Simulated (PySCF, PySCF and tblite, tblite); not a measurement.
**C3H7NS: a path driven as pyramidal inversion, and NMR exchange**

How fast is pyramidal inversion in C3H7NS (`C1CSCN1`), and when do the exchanging lines merge?

Computed with tblite 0.8.0 (tight binding) and PySCF 2.14.0 (DFT, with response routines of our own); each step states its level. Atoms count from 0 throughout.

## Step 1: The molecule as given

12 atoms, charge 0, multiplicity 1; geometry from: force field or distance geometry start.

Bonds of the start (Å): C0–C1 1.52, C0–H5 1.10, C0–H6 1.10, C0–N4 1.47, C1–H7 1.08, C1–H8 1.10, C1–S2 1.82, C3–H10 1.10, C3–H9 1.08, C3–N4 1.46, N4–H11 1.02, S2–C3 1.81.

## Step 2: GFN2-xTB relaxation, start minimum

What the job is given:

```
{"job": {"xc": "GFN2-xTB", "basis": "xTB", "kind": "relax"}, "charge": 0, "multiplicity": 1}
C     -0.577300     0.827800    -0.109400
C     -1.202200    -0.560400    -0.118600
S      0.221000    -1.661500    -0.404000
C      1.429200    -0.347500    -0.132500
N      0.736100     0.752200     0.537500
H     -1.233800     1.534400     0.427200
H     -0.481200     1.216000    -1.135900
H     -1.952800    -0.674400    -0.880200
H     -1.629000    -0.810800     0.866000
H      1.843300    -0.033300    -1.078800
H      2.247900    -0.725800     0.495900
H      0.600000     0.482600     1.506900
```

On the command line:

```console
$ OMP_NUM_THREADS=1 python ens_run.py task.json out
```

This one command runs the whole study; its stages follow in the order run.

Log:

```text
step      E/eV     max force
  0    -439.47917    1.537
  1    -439.54257    0.706
  2    -439.56113    0.297
  3    -439.56810    0.202
  4    -439.57324    0.248
  5    -439.57793    0.220
  6    -439.58131    0.187
  7    -439.58339    0.091
  8    -439.58441    0.096
  9    -439.58510    0.073
 10    -439.58574    0.069
 11    -439.58631    0.059
 12    -439.58673    0.056
 13    -439.58700    0.046
 14    -439.58721    0.037
 15    -439.58740    0.033
 16    -439.58753    0.029
 17    -439.58762    0.027
 18    -439.58770    0.025
 19    -439.58780    0.030
 20    -439.58792    0.029
 21    -439.58802    0.026
 22    -439.58812    0.024
 23    -439.58824    0.033
 24    -439.58843    0.047
 25    -439.58865    0.046
 26    -439.58884    0.043
 27    -439.58898    0.043
 28    -439.58913    0.041
 29    -439.58929    0.043
 30    -439.58942    0.031
 31    -439.58949    0.017
 32    -439.58951    0.016
 33    -439.58954    0.014
 34    -439.58957    0.016
 35    -439.58959    0.009
 36    -439.58960    0.006
 37    -439.58960    0.005
 38    -439.58960    0.004
 39    -439.58961    0.003
```

Gain 0.110 eV; displacement 0.06 Å root mean square.

## Step 3: Relaxed scan, inversion

What the job is given:

```
{"job": {"xc": "GFN2-xTB", "basis": "xTB", "coordinate": [["t", [11, 3, 0, 4], 0.3333333333333333], ["t", [3, 0, 11, 4], 0.3333333333333333], ["t", [0, 11, 3, 4], 0.3333333333333333]], "kind": "drive"}, "charge": 0, "multiplicity": 1}
C     -0.571310     0.832215    -0.082142
C     -1.200302    -0.571623    -0.124111
S      0.194528    -1.724439    -0.359187
C      1.420286    -0.326644    -0.111007
N      0.734497     0.734616     0.529276
H     -1.198412     1.534189     0.467591
H     -0.433393     1.200045    -1.102943
H     -1.904228    -0.690490    -0.943925
H     -1.691117    -0.823080     0.816964
H      1.744929    -0.023684    -1.107702
H      2.261941    -0.700235     0.465389
H      0.643777     0.558443     1.525770
```

Log:

```text
point  coordinate     E/eV
  0     28.000     -439.54226
  1     19.400     -439.43386
  2     10.100     -439.32269
  3      0.500     -439.25511
  4     -9.200     -439.25170
  5    -18.600     -439.30242
  6    -27.300     -439.36364
  7    -34.900     -439.38122
```

The highest point is number 4, 6.7 kcal/mol above the first.

## Step 4: Nudged elastic band, leg 1

The job, as its differences from that of step 3:

```diff
@@ -1,2 +1,2 @@
-{"job": {"xc": "GFN2-xTB", "basis": "xTB", "coordinate": [["t", [11, 3, 0, 4], 0.3333333333333333], ["t", [3, 0, 11, 4], 0.3333333333333333], ["t", [0, 11, 3, 4], 0.3333333333333333]], "kind": "drive"}, "charge": 0, "multiplicity": 1}
+{"job": {"xc": "GFN2-xTB", "basis": "xTB", "kind": "neb"}, "charge": 0, "multiplicity": 1}
 C     -0.571310     0.832215    -0.082142
```

Log:

```text
image   E - E0 / eV
  0       0.0000
  1       0.0237
  2       0.1065
  3       0.3443
  4       0.2966
  5       0.2203
  6       0.2047
```

The highest point is number 3, 7.9 kcal/mol above the first.

## Step 5: Saddle search, leg 1

What the job is given:

```
{"job": {"xc": "GFN2-xTB", "basis": "xTB", "kind": "saddle"}, "charge": 0, "multiplicity": 1}
C     -0.614394     0.795817    -0.015169
C     -1.231531    -0.600447    -0.188476
S      0.173581    -1.736813    -0.449174
C      1.406252    -0.395078    -0.068219
N      0.651307     0.577279     0.606767
H     -1.245686     1.433413     0.605351
H     -0.505263     1.261206    -1.009624
H     -1.900559    -0.663996    -1.042627
H     -1.752539    -0.923051     0.712430
H      1.798999    -0.072822    -1.044442
H      2.206088    -0.810717     0.541943
H      1.013744     1.135208     1.351240
```

Log:

```text
step      E/eV     max force
  0    -439.24534   0.0425
  1    -439.24544   0.0014
lowest wavenumbers (cm-1): -642.2 112.7 282.1 459.9 558.0 676.2
```

Point group C1; 1 imaginary mode, 642i cm⁻¹, carried by H11, N4. Steps downhill from it reached both ends.

## Step 6: DFT refinement, start: PBE0-D3(BJ)/def2-SVP

What the job is given:

```
{"job": {"xc": "PBE0", "basis": "def2-SVP", "kind": "refine"}, "charge": 0, "multiplicity": 1}
C     -0.571310     0.832215    -0.082142
C     -1.200302    -0.571623    -0.124111
S      0.194528    -1.724439    -0.359187
C      1.420286    -0.326644    -0.111007
N      0.734497     0.734616     0.529276
H     -1.198412     1.534189     0.467591
H     -0.433393     1.200045    -1.102943
H     -1.904228    -0.690490    -0.943925
H     -1.691117    -0.823080     0.816964
H      1.744929    -0.023684    -1.107702
H      2.261941    -0.700235     0.465389
H      0.643777     0.558443     1.525770
```

Log:

```text
step      E/eV     max force
  0    -15534.42390   0.5166
  1    -15534.44819   0.1544
  2    -15534.44877   0.0088
```

Run time: 15 s. Hardware: 1 thread of Arm Neoverse V2, shared host; peak memory 0.54 GiB.

Relaxing gained 0.025 eV and moved the atoms by 0.03 Å on average (rms).

**DFT refinement, saddle of leg 1: PBE0-D3(BJ)/def2-SVP**

What the job is given:

```
{"job": {"xc": "PBE0", "basis": "def2-SVP", "kind": "refine"}, "charge": 0, "multiplicity": 1}
C     -0.613871     0.795983    -0.013375
C     -1.231338    -0.600717    -0.189264
S      0.173224    -1.740889    -0.437937
C      1.405673    -0.395249    -0.068530
N      0.652129     0.576588     0.607600
H     -1.245004     1.432167     0.607353
H     -0.502566     1.262774    -1.007073
H     -1.894415    -0.664995    -1.048630
H     -1.759127    -0.920477     0.708553
H      1.790015    -0.072551    -1.048021
H      2.210792    -0.806264     0.537066
H      1.014486     1.133630     1.352258
```

Log:

```text
step      E/eV     max force
  0    -15534.10922   0.4864
  1    -15534.14478   0.1354
  2    -15534.15222   0.1619
  3    -15534.15562   0.0771
  4    -15534.15640   0.0817
  5    -15534.15661   0.0429
  6    -15534.15652   0.0354
  7    -15534.15551   0.0906
  8    -15534.15671   0.0391
  9    -15534.15661   0.0631
 10    -15534.15672   0.0387
 11    -15534.15674   0.0244
 12    -15534.15674   0.0245
 13    -15534.15675   0.0090
```

Wall time 68 s (1 thread of Arm Neoverse V2, shared host); peak memory 0.54 GiB.

Relaxing gained 0.048 eV and moved the atoms by 0.15 Å on average (rms).

DFT refinement, end: PBE0-D3(BJ)/def2-SVP:

What the job is given:

```
{"job": {"xc": "PBE0", "basis": "def2-SVP", "kind": "refine"}, "charge": 0, "multiplicity": 1}
C     -0.628653     0.760068     0.028368
C     -1.236680    -0.614013    -0.213549
S      0.188702    -1.699186    -0.578822
C      1.381843    -0.425678    -0.025415
N      0.597308     0.493277     0.750985
H     -1.285851     1.382183     0.638659
H     -0.453873     1.263611    -0.938786
H     -1.924562    -0.636351    -1.054948
H     -1.724549    -0.996601     0.681475
H      1.836778     0.009738    -0.929909
H      2.151039    -0.898047     0.585217
H      1.116343     1.335031     0.974681
```

Log:

```text
step      E/eV     max force
  0    -15534.26383   0.4988
  1    -15534.28456   0.1465
  2    -15534.28501   0.0399
  3    -15534.28536   0.0158
  4    -15534.28541   0.0108
```

It took 24 s on 1 thread of Arm Neoverse V2, shared host; peak memory 0.54 GiB.

The energy fell by 0.022 eV, and the atoms moved 0.06 Å (root mean square).

## Step 7: Shieldings, start: B3LYP/pcSseg-1

What the job is given:

```
{"job": {"kind": "nmr", "xc": "B3LYP", "basis": "pcSseg-1", "pop": false}, "charge": 0, "multiplicity": 1}
C     -0.575860     0.827685    -0.081096
C     -1.198374    -0.579832    -0.120761
S      0.196239    -1.723012    -0.394583
C      1.426422    -0.336363    -0.114837
N      0.739653     0.745113     0.515833
H     -1.207672     1.539894     0.471118
H     -0.470448     1.207913    -1.111018
H     -1.935672    -0.681908    -0.930741
H     -1.696510    -0.824791     0.831013
H      1.811886    -0.030032    -1.099515
H      2.262425    -0.704571     0.495379
H      0.649109     0.559219     1.513181
```

Log:

```text
coarse grid: 10288 points
cycle   1  E = -571.3842003435  dE =  4.985e-01  |g| = 3.038e-01  |ddm| = 3.086e+00
cycle   2  E = -571.3860363652  dE = -1.836e-03  |g| = 3.208e-01  |ddm| = 6.981e-01
cycle   3  E = -571.4085349480  dE = -2.250e-02  |g| = 6.590e-02  |ddm| = 3.325e-01
cycle   4  E = -571.4093989903  dE = -8.640e-04  |g| = 2.151e-02  |ddm| = 9.131e-02
cycle   5  E = -571.4094992767  dE = -1.003e-04  |g| = 5.748e-03  |ddm| = 3.200e-02
cycle   6  E = -571.4095064766  dE = -7.200e-06  |g| = 1.678e-03  |ddm| = 7.130e-03
final grid: 93968 points
cycle   7  E = -571.4467466812  dE = -2.196e-05  |g| = 5.066e-03  |ddm| = 1.475e-02
cycle   8  E = -571.4467412717  dE =  5.410e-06  |g| = 6.857e-03  |ddm| = 9.956e-03
cycle   9  E = -571.4467530167  dE = -1.175e-05  |g| = 6.555e-04  |ddm| = 6.220e-03
cycle  10  E = -571.4467531218  dE = -1.050e-07  |g| = 1.603e-04  |ddm| = 1.050e-03
cycle  11  E = -571.4467531273  dE = -5.536e-09  |g| = 4.141e-05  |ddm| = 1.866e-04
cycle  12  E = -571.4467531276  dE = -3.051e-10  |g| = 1.876e-05  |ddm| = 4.881e-05
converged SCF energy = -571.4467531276

GIAO shielding tensors (ppm)
atom      isotropic    diamagn.    paramagn.     s11        s22        s33       span
  0 C      122.732     245.174    -122.442     78.437    132.372    157.387     78.950
  1 C      139.364     249.681    -110.317    104.239    153.687    160.167     55.928
  2 S      468.541    1055.586    -587.045    244.583    434.600    726.441    481.857
  3 C      116.728     246.668    -129.941     61.844    133.312    155.027     93.184
  4 N      182.822     320.133    -137.311    160.774    177.579    210.112     49.338
  5 H       28.039      29.212      -1.173     22.929     26.626     34.562     11.634
  6 H       29.055      29.759      -0.704     23.124     27.383     36.657     13.533
  7 H       28.624      29.458      -0.834     23.620     26.243     36.008     12.388
  8 H       29.030      30.184      -1.154     23.165     26.814     37.110     13.944
  9 H       27.480      29.108      -1.628     20.719     26.316     35.405     14.686
 10 H       27.279      28.822      -1.544     22.101     25.900     33.835     11.734
 11 H       30.957      32.864      -1.907     22.765     29.334     40.772     18.007
```

Wall time 6.8 s (1 thread of Arm Neoverse V2, shared host); peak memory 0.61 GiB.

In short: HOMO -5.98 eV, LUMO 0.64 eV; dipole 1.67 D.

## Step 8: Shieldings, saddle of leg 1: B3LYP/pcSseg-1

What the job is given:

```
{"job": {"kind": "nmr", "xc": "B3LYP", "basis": "pcSseg-1", "pop": false}, "charge": 0, "multiplicity": 1}
C     -0.641100     0.802155    -0.038006
C     -1.225847    -0.604892    -0.177173
S      0.177759    -1.647565    -0.691425
C      1.421054    -0.421898    -0.058802
N      0.652888     0.611560     0.533544
H     -1.262809     1.431833     0.618129
H     -0.617210     1.287372    -1.037958
H     -2.013218    -0.666985    -0.942310
H     -1.626575    -0.960365     0.784503
H      2.025679    -0.120011    -0.938675
H      2.092358    -0.898620     0.674293
H      1.017022     1.187416     1.273880
```

Log:

```text
coarse grid: 10288 points
cycle   1  E = -571.3709100366  dE =  5.511e-01  |g| = 3.219e-01  |ddm| = 3.115e+00
cycle   2  E = -571.3638725011  dE =  7.038e-03  |g| = 3.932e-01  |ddm| = 7.263e-01
cycle   3  E = -571.3975979460  dE = -3.373e-02  |g| = 5.590e-02  |ddm| = 3.901e-01
cycle   4  E = -571.3982676312  dE = -6.697e-04  |g| = 2.135e-02  |ddm| = 9.955e-02
cycle   5  E = -571.3983713524  dE = -1.037e-04  |g| = 5.200e-03  |ddm| = 3.189e-02
cycle   6  E = -571.3983769155  dE = -5.563e-06  |g| = 1.632e-03  |ddm| = 5.636e-03
final grid: 93968 points
cycle   7  E = -571.4351713973  dE = -2.129e-05  |g| = 4.624e-03  |ddm| = 1.803e-02
cycle   8  E = -571.4351669624  dE =  4.435e-06  |g| = 6.313e-03  |ddm| = 9.443e-03
cycle   9  E = -571.4351766163  dE = -9.654e-06  |g| = 5.786e-04  |ddm| = 5.689e-03
cycle  10  E = -571.4351766951  dE = -7.883e-08  |g| = 1.518e-04  |ddm| = 9.153e-04
cycle  11  E = -571.4351767000  dE = -4.865e-09  |g| = 3.564e-05  |ddm| = 1.641e-04
cycle  12  E = -571.4351767002  dE = -2.477e-10  |g| = 1.405e-05  |ddm| = 4.466e-05
converged SCF energy = -571.4351767002

GIAO shielding tensors (ppm)
atom      isotropic    diamagn.    paramagn.     s11        s22        s33       span
  0 C      128.726     242.941    -114.215     99.096    133.154    153.929     54.833
  1 C      140.762     247.784    -107.022    115.300    150.811    156.175     40.874
  2 S      468.831    1055.083    -586.252    242.970    445.964    717.558    474.588
  3 C      124.832     243.310    -118.478     86.872    128.809    158.816     71.943
  4 N      225.914     323.432     -97.518    143.241    244.782    289.719    146.478
  5 H       28.066      28.844      -0.778     23.503     26.185     34.510     11.007
  6 H       28.603      28.848      -0.246     22.561     26.710     36.537     13.977
  7 H       28.969      29.005      -0.036     24.128     26.382     36.397     12.269
  8 H       28.826      29.425      -0.599     22.798     26.683     36.998     14.201
  9 H       27.192      28.184      -0.992     20.865     25.491     35.219     14.354
 10 H       27.193      28.191      -0.998     22.326     25.292     33.961     11.635
 11 H       30.451      32.692      -2.241     20.508     27.853     42.993     22.485
```

Run time: 6.7 s. Hardware: 1 thread of Arm Neoverse V2, shared host; peak memory 0.61 GiB.

This run: HOMO -5.84 eV, LUMO 0.80 eV; dipole 2.44 D.

## Step 9: Shieldings, end: B3LYP/pcSseg-1

What the job is given:

```
{"job": {"kind": "nmr", "xc": "B3LYP", "basis": "pcSseg-1", "pop": false}, "charge": 0, "multiplicity": 1}
C     -0.636966     0.759275     0.025338
C     -1.232113    -0.619878    -0.207281
S      0.192642    -1.664551    -0.671878
C      1.391445    -0.436222    -0.018082
N      0.598057     0.505784     0.733564
H     -1.305558     1.385706     0.637617
H     -0.496279     1.266878    -0.954681
H     -1.973472    -0.628732    -1.018599
H     -1.692577    -1.010838     0.711898
H      1.929972     0.003216    -0.883366
H      2.124701    -0.943052     0.629151
H      1.117994     1.356445     0.934276
```

Log:

```text
coarse grid: 10288 points
cycle   1  E = -571.3759625741  dE =  5.263e-01  |g| = 3.214e-01  |ddm| = 3.108e+00
cycle   2  E = -571.3704532936  dE =  5.509e-03  |g| = 3.805e-01  |ddm| = 7.502e-01
cycle   3  E = -571.4025537058  dE = -3.210e-02  |g| = 6.208e-02  |ddm| = 3.902e-01
cycle   4  E = -571.4033511371  dE = -7.974e-04  |g| = 1.900e-02  |ddm| = 8.741e-02
cycle   5  E = -571.4034295542  dE = -7.842e-05  |g| = 5.085e-03  |ddm| = 2.810e-02
cycle   6  E = -571.4034349008  dE = -5.347e-06  |g| = 1.362e-03  |ddm| = 5.775e-03
final grid: 93968 points
cycle   7  E = -571.4404980407  dE = -2.109e-05  |g| = 4.581e-03  |ddm| = 1.529e-02
cycle   8  E = -571.4404939726  dE =  4.068e-06  |g| = 6.159e-03  |ddm| = 9.196e-03
cycle   9  E = -571.4405031473  dE = -9.175e-06  |g| = 5.928e-04  |ddm| = 5.522e-03
cycle  10  E = -571.4405032276  dE = -8.022e-08  |g| = 1.545e-04  |ddm| = 8.812e-04
cycle  11  E = -571.4405032325  dE = -4.987e-09  |g| = 3.554e-05  |ddm| = 1.561e-04
cycle  12  E = -571.4405032328  dE = -2.501e-10  |g| = 1.234e-05  |ddm| = 4.205e-05
converged SCF energy = -571.4405032328

GIAO shielding tensors (ppm)
atom      isotropic    diamagn.    paramagn.     s11        s22        s33       span
  0 C      125.780     245.429    -119.649    100.976    121.716    154.649     53.674
  1 C      141.938     247.568    -105.630    114.877    151.620    159.317     44.440
  2 S      483.126    1054.989    -571.863    282.997    428.726    737.656    454.660
  3 C      123.209     245.308    -122.099     92.125    120.402    157.100     64.975
  4 N      198.039     318.671    -120.632    143.684    183.473    266.959    123.275
  5 H       28.109      29.036      -0.927     23.721     25.895     34.712     10.991
  6 H       28.854      29.918      -1.064     23.517     27.087     35.959     12.442
  7 H       28.887      28.910      -0.023     24.115     26.375     36.172     12.057
  8 H       28.551      29.132      -0.580     22.729     26.295     36.630     13.902
  9 H       27.544      29.107      -1.563     21.453     26.189     34.990     13.537
 10 H       27.328      28.174      -0.846     22.697     25.118     34.170     11.473
 11 H       30.672      31.619      -0.947     21.219     29.005     41.791     20.572
```

It took 6.7 s on 1 thread of Arm Neoverse V2, shared host; peak memory 0.61 GiB.

In short: HOMO -5.96 eV, LUMO 0.74 eV; dipole 2.29 D.

## Step 10: Barriers, rates and exchange

What the job is given:

```
{"job": {"smiles": "C1CSCN1", "charge": 0, "mult": 1, "motion": "inversion", "what": "nitrogen in a ring", "atoms": [4], "drives": [{"terms": [["t", [11, 3, 0, 4], 0.3333333333333333], ["t", [3, 0, 11, 4], 0.3333333333333333], ["t", [0, 11, 3, 4], 0.3333333333333333]], "neg": true, "n": 8}], "study": "path", "level": {"kind": "nmr", "xc": "B3LYP", "basis": "pcSseg-1"}, "fields": [90, 270, 300], "first": 1, "seed": 168, "refine": {"xc": "PBE0", "basis": "def2-SVP"}, "kind": "path"}, "charge": 0, "multiplicity": 1}
C     -0.571310     0.832215    -0.082142
C     -1.200302    -0.571623    -0.124111
S      0.194528    -1.724439    -0.359187
C      1.420286    -0.326644    -0.111007
N      0.734497     0.734616     0.529276
H     -1.198412     1.534189     0.467591
H     -0.433393     1.200045    -1.102943
H     -1.904228    -0.690490    -0.943925
H     -1.691117    -0.823080     0.816964
H      1.744929    -0.023684    -1.107702
H      2.261941    -0.700235     0.465389
H      0.643777     0.558443     1.525770
```

Log:

```text
stationary points (kcal/mol above the start)
  n  kind          group   xTB      DFT    lowest mode
  0  minimum      C1       0.00     0.00     126.6
  1  saddle       C1       7.94     7.48    -642.2
  2  minimum      C1       4.72     4.06     110.0

GFN2-xTB energies: T/K, barrier G, reaction G (kcal/mol), k forward, k back (1/s)
 150.00     6.54     4.15        934   1.05e+09
 200.00     6.52     4.14   3.09e+05   1.03e+10
 250.00     6.51     4.12   1.05e+07   4.22e+10
 298.15     6.51     4.11   1.05e+08   1.08e+11
 350.00     6.51     4.09   6.31e+08   2.26e+11
 400.00     6.51     4.08    2.3e+09   3.88e+11
 500.00     6.55     4.05   1.44e+10   8.43e+11

PBE0-D3(BJ)/def2-SVP energies: T/K, barrier G, reaction G (kcal/mol), k forward, k back (1/s)
 150.00     5.33     3.20   5.28e+04   2.42e+09
 200.00     5.32     3.18   6.37e+06   1.93e+10
 250.00     5.31     3.17   1.18e+08   6.98e+10
 298.15     5.31     3.15   8.03e+08   1.65e+11
 350.00     5.30     3.14   3.55e+09   3.24e+11
 400.00     5.31     3.12   1.05e+10   5.32e+11
 500.00     5.34     3.09   4.81e+10   1.08e+12

B3LYP/pcSseg-1 + D3(BJ) energies: T/K, barrier G, reaction G (kcal/mol), k forward, k back (1/s)
 150.00     6.08     3.50   4.29e+03   5.32e+08
 200.00     6.07     3.48    9.7e+05   6.17e+09
 250.00     6.06     3.47   2.63e+07   2.81e+10
 298.15     6.05     3.45   2.27e+08   7.67e+10
 350.00     6.05     3.43   1.21e+09   1.69e+11
 400.00     6.06     3.42   4.08e+09   3.01e+11
 500.00     6.09     3.39   2.27e+10   6.88e+11
```

Barriers by level (kcal/mol; entropies in cal/(mol K)). Zero-point and thermal terms come from xTB in every row. ΔG‡ leaves symmetry out; the rate counts one path; effective ΔG‡, where given, is the barrier that would give that rate by Eyring's equation alone:

```
                  level   ΔE‡  with zero-point   ΔH‡  ΔS‡  ΔG‡ (298 K)  ΔE of reaction  k at 298 K (1/s)  effective ΔG‡
               GFN2-xTB  7.94             6.56  6.56  0.2         6.51            4.72             1e+08           6.51
   PBE0-D3(BJ)/def2-SVP  6.73             5.36  5.36  0.2         5.31            3.77             8e+08           5.31
B3LYP/pcSseg-1 + D3(BJ)  7.48             6.11  6.11  0.2         6.05            4.06           2.3e+08           6.05
```

Sites that the driver pairs across this motion, and where their lines would merge (no couplings; faster rotations or exchange between molecules can average them sooner):

```
nucleus        sites: shielding (ppm)  proton frequency (MHz)  spread (Hz)  coalescence (K)  lines at 298 K
    13C    C3: 116.7; C3 (end): 123.2                     300          489        not given               –
    15N    N4: 182.8; N4 (end): 198.0                     300          463        not given               –
    13C    C0: 122.7; C0 (end): 125.8                     300          230        not given               –
    13C    C1: 139.4; C1 (end): 141.9                     300          194        not given               –
     1H    H8: 29.03; H8 (end): 28.55                     300          144        not given               –
     1H  H11: 30.96; H11 (end): 30.67                     300           86        not given               –
     1H    H7: 28.62; H7 (end): 28.89                     300           79        not given               –
     1H    H6: 29.05; H6 (end): 28.85                     300           60        not given               –
```

A dash: the driver gave no coalescence for this row (it judged the minor form too scarce).

Rows that set an atom against itself at the end compare its shielding in the two forms.

(Continued in part 2 of 2.)
